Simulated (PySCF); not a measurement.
# C2Cl2F2 (SMILES F/C(Cl)=C(\F)Cl) at 4 levels

Aim: a comparison of 4 runs (MP2/cc-pVDZ, MP2/cc-pV(D+d)Z, MP2/cc-pVTZ, MP2/cc-pV(T+d)Z) of C2Cl2F2. The job is set up through a Python script.

The results are computed with PySCF 2.14.0.

### Step 1. Starting point

C2Cl2F2: 6 atoms, total charge 0, spin state singlet. As SMILES, `F/C(Cl)=C(\F)Cl`. Geometry: relaxed at PBE0-D4/def2-TZVP.

Bond lengths: F1–C2 1.322 Å, C2–Cl3 1.691 Å, C2–C4 1.330 Å, C4–F5 1.322 Å, C4–Cl6 1.691 Å. Angles: F1–C2–Cl3 114.8°, F1–C2–C4 120.0°, Cl3–C2–C4 125.2°, C2–C4–F5 120.0°, C2–C4–Cl6 125.2°, F5–C4–Cl6 114.8°.

### Step 2. A single-point energy at MP2/cc-pVDZ (run 1)

The input, start.xyz:

```xyz
6

F      0.271900    -1.736800    -0.393100
C      0.288700    -0.567500     0.224400
Cl     1.120900    -0.554700     1.696000
C     -0.320700     0.481300    -0.320400
F     -0.944200     0.355800    -1.479800
Cl    -0.381600     2.030800     0.353200
```

The input, run.py:

```python
from pyscf import gto, mp

system = gto.M(
    atom='start.xyz',
    basis='cc-pvdz',
    max_memory=1860,
    verbose=3,
    spin=0,
)

hf = system.RHF()
hf.conv_tol = 1e-10
hf.kernel()
if not hf.converged:
    hf = hf.newton().run(hf.mo_coeff, hf.mo_occ)

pt = mp.MP2(hf, frozen=14).run()
e_final = pt.e_tot
print(f'total energy: {e_final:.8f} hartree')
```

The run is started by

```sh
$ OMP_NUM_THREADS=1 python run.py
```

Output:

```text
converged SCF energy = -1193.5630117021
E(RMP2) = -1194.45992022492  E_corr = -0.896908522817475
E(SCS-RMP2) = -1194.42447640934  E_corr = -0.861464707239316
total energy: -1194.45992022 hartree
```

Wall time 2.7 s (1 thread of Arm Neoverse V1, shared host); peak memory 0.23 GiB.

### Step 3. A single-point energy at MP2/cc-pV(D+d)Z (run 2)

The input, calc.py:

```python
# FC(Cl)=C(F)Cl
from pyscf import gto, scf, mp

molecule = gto.M(
    atom='''
F      0.513817    -3.282076    -0.742851
C      0.545564    -1.072420     0.424055
Cl     2.118194    -1.048231     3.204976
C     -0.606035     0.909525    -0.605468
F     -1.784279     0.672365    -2.796417
Cl    -0.721119     3.837656     0.667451
''',
    charge=0,
    unit='bohr',
    basis='cc-pv(d+d)z',
    verbose=3,
    max_memory=1860,
)

mf = scf.RHF(molecule)
mf.conv_tol = 1e-10
mf.kernel()
if not mf.converged:
    mf = mf.newton().run(mf.mo_coeff, mf.mo_occ)

pt = mp.MP2(mf, frozen=14).run()
energy = pt.e_tot
print('E = %.10f Eh' % energy)
```

The run is started by

```sh
$ OMP_NUM_THREADS=1 python calc.py
```

Output:

```text
converged SCF energy = -1193.56846866313
E(RMP2) = -1194.47112125829  E_corr = -0.902652595152954
E(SCS-RMP2) = -1194.43553131083  E_corr = -0.867062647695664
E = -1194.4711212583 Eh
```

Wall time 3.9 s (1 thread of Arm Neoverse V1, shared host); peak memory 0.29 GiB.

Run 3 isn't shown in full; the table further down has it.

### Step 4. A single-point energy at MP2/cc-pV(T+d)Z (run 4)

The input, calc.py:

```python
# FC(Cl)=C(F)Cl
from pyscf import gto, scf, mp

mol = gto.M(
    atom='''
F      0.271900    -1.736800    -0.393100
C      0.288700    -0.567500     0.224400
Cl     1.120900    -0.554700     1.696000
C     -0.320700     0.481300    -0.320400
F     -0.944200     0.355800    -1.479800
Cl    -0.381600     2.030800     0.353200
''',
    charge=0,
    basis='cc-pv(t+d)z',
    max_memory=1860,
    verbose=3,
    spin=0,
)

myscf = scf.RHF(mol)
myscf.conv_tol = 1e-10
myscf.kernel()
if not myscf.converged:
    myscf = myscf.newton().run(myscf.mo_coeff, myscf.mo_occ)

pt = mp.MP2(myscf, frozen=14).run()
energy = pt.e_tot
print('E(%s) = %.9f' % ('MP2', energy))
```

The run is started by

```sh
$ OMP_NUM_THREADS=1 python calc.py
```

Output:

```text
converged SCF energy = -1193.69175335754
E(RMP2) = -1194.87385255462  E_corr = -1.18209919708398
E(SCS-RMP2) = -1194.84067330406  E_corr = -1.14891994651682
E(MP2) = -1194.873852555
```

Run time: 67 s. Hardware: 1 thread of Arm Neoverse V1, shared host; peak memory 3 GiB.

### Step 5. Overview of the runs

```
run            level   energy (Eh)  dipole moment (D) of the reference  HOMO energy (eV)  LUMO energy (eV)  wall time
  1      MP2/cc-pVDZ  -1194.459920                                1.12            -10.21              3.99      2.7 s
  2  MP2/cc-pV(D+d)Z  -1194.471121                                1.17            -10.20              3.94      3.9 s
  3      MP2/cc-pVTZ  -1194.869779                                1.07            -10.20              3.88       26 s
  4  MP2/cc-pV(T+d)Z  -1194.873853                                1.09            -10.19              3.84       67 s
```

Convergence of the HOMO energy (Hartree–Fock orbitals) of singlet C2Cl2F2 with the basis set, against the last point:

```
  basis set  from the last (eV)  wall time
    cc-pVDZ             -0.0174      2.7 s
cc-pV(D+d)Z             -0.0029      3.9 s
    cc-pVTZ             -0.0067       26 s
cc-pV(T+d)Z             +0.0000       67 s
```

Convergence of the total energy of singlet C2Cl2F2 with the basis set, against the last point:

```
  basis set  from the last (mEh)  wall time
    cc-pVDZ             +413.932      2.7 s
cc-pV(D+d)Z             +402.731      3.9 s
    cc-pVTZ               +4.073       26 s
cc-pV(T+d)Z               +0.000       67 s
```

### Step 6. What came out

| quantity | value |
| --- | --- |
| run 4: total energy | -1194.87385 Eh |
| run 4: dipole moment (Hartree–Fock density) | 1.09 D |
| run 4: HOMO energy (Hartree–Fock orbitals) | -10.19 eV |
| run 4: LUMO energy (Hartree–Fock orbitals) | 3.84 eV |
| run 4: HOMO–LUMO gap (Hartree–Fock orbitals) | 14.03 eV |
| run 4: correlation energy (14 core orbitals frozen) | -1182.1 mEh |

What this shows: For the HOMO energy (Hartree–Fock orbitals) of singlet C2Cl2F2 to stay within 0.01 eV of the last point, cc-pV(D+d)Z is the first point of the series from which all later ones do (3.9 s against 67 s). Over the runs the total energy spans 11.264 eV. All runs together took 99 s, the longest 67 s.
